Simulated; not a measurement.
System: 1T (CdI2-type) TiSe2 (undistorted form, which takes a superstructure on cooling). Method: r²SCAN (plane waves, PAW).

Rigid layers of the crystal as relaxed at this level are moved apart or together:

```csv
run,k mesh,layer repeat (Å),energy against free layers (meV/Å²),gap on the mesh (eV)
1,12×12×6,5.71,1.44,0.000
2,12×12×6,5.86,-2.49,0.000
3,12×12×6,6.01,-4.66,0.000
4,12×12×6,6.21,-5.97,0.000
5,12×12×6,6.51,-5.81,0.000
6,12×12×6,7.01,-3.80,0.000
7,12×12×4,8.01,-0.95,0.000
8,12×12×4,10.01,-0.03,0.000
```

The lowest energy of these points lies at a layer repeat of 6.21 Å.

Spin–orbit coupling is not included.

Note: the cell comes from a level without a dispersion term, which matters for the spacing of layers, chains or molecules.
